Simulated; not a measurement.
# One elementary step

Start structure (Si2H8S, singlet), relaxed at PBE0-D4/def2-TZVP:

Si1  (-0.183, 0.142, 0.123)
H2  (0.123, -1.297, 0.340)
H3  (0.738, 0.678, -0.915)
H4  (-1.585, 0.280, -0.346)
Si5  (0.118, 1.319, 2.124)
H6  (0.094, -2.794, -2.437)
S7  (-0.513, -1.845, -3.167)
H8  (1.522, 1.185, 2.600)
H9  (-0.789, 0.794, 3.180)
H10  (-0.175, 2.765, 1.928)
H11  (0.649, -1.228, -3.430)
(Å)

The step: Si₂H₆ ([SiH3][SiH3]) + H₂S → Si₂H₆S ([SiH3][SiH2][SH]) + H₂; bonds formed: Si1–S7, H2–H6; bonds broken: Si1–H2, H6–S7. Basis: def2-TZVPP and def2-QZVPP; cores frozen in the correlated methods. Extrapolation: Hartree–Fock as exp(−7.88 √X), correlation as X^−2.97. Energies below are by CCSD(T) at an estimated basis limit (MP2 extrapolated from triple and quadruple zeta, plus CCSD(T) − MP2 in triple zeta).

Task: What are the electronic barrier and the energy of the step, from the start structure to the end structure? (To be estimated.)

Result: By the calculation: Barrier 218.0 kJ/mol; step energy -32.8 kJ/mol (downhill); reverse barrier, their difference, 250.7 kJ/mol. Barrier and step energy count from the start structure, the reverse barrier from the end structure.

The saddle point: One imaginary mode of 1291i cm⁻¹.
```tsv
pair	start (Å)	saddle (Å)	end (Å)
Si1–S7	3.86	2.52	2.15
H2–H6	3.16	1.07	0.75
Si1–H2	1.49	1.70	4.58
H6–S7	1.34	1.59	3.18
```

Zero-point energy (harmonic, PBE0-D4): ZPE is 169.8 kJ/mol at the start and 165.9 kJ/mol at the saddle, so the barrier goes from 218.0 to 214.1 kJ/mol.

T1 diagnostic: at most 0.015.

Labels in which every atom is bracketed show which atoms are joined, not bond orders.

For scale, one of the runs: CCSD(T)/def2-TZVPP, 238 basis functions, launched by `dft run in.yaml --threads 4 --pin off --events-out ev --progress --plain --max-ram 9574MiB`. Hardware: 4 CPU threads of an Arm Neoverse V1, shared host. Wall time 62 s; peak host memory 3.9 GiB.
